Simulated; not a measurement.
Input:

Input:
```yaml
crystal:
  periodic: [false, false, false]
  atoms:
    - {symbol: C, position_ang: [1.17178753, -0.40786818, 0.00814112]}
    - {symbol: C, position_ang: [0.00377973, 0.55379578, -0.00922938]}
    - {symbol: O, position_ang: [-1.19926796, -0.21360277, 0.00218953]}
    - {symbol: H, position_ang: [-1.95146033, 0.38657997, -0.00867812]}
    - {symbol: H, position_ang: [0.04636729, 1.21437980, 0.86589957]}
    - {symbol: H, position_ang: [0.04839412, 1.18483951, -0.90579449]}
    - {symbol: H, position_ang: [2.11638052, 0.13933088, 0.00009803]}
    - {symbol: H, position_ang: [1.13951779, -1.03119502, 0.90289190]}
    - {symbol: H, position_ang: [1.14154074, -1.06067865, -0.86540354]}
basis:
  gaussian:
    orbitals: def2-TZVPD
hamiltonian:
  xc: {name: PBE0}
magnetization: {spin_polarized: true, initial_magnetization: 2}
```

Q: What final total energy does it print?

A: -154.68545 Eh (PBE0/def2-TZVPD). The basis has 168 functions.

This state (charge 0, triplet) is run at the relaxed geometry of the species with charge 0 and multiplicity 1, and is a spin state other than that species' own.
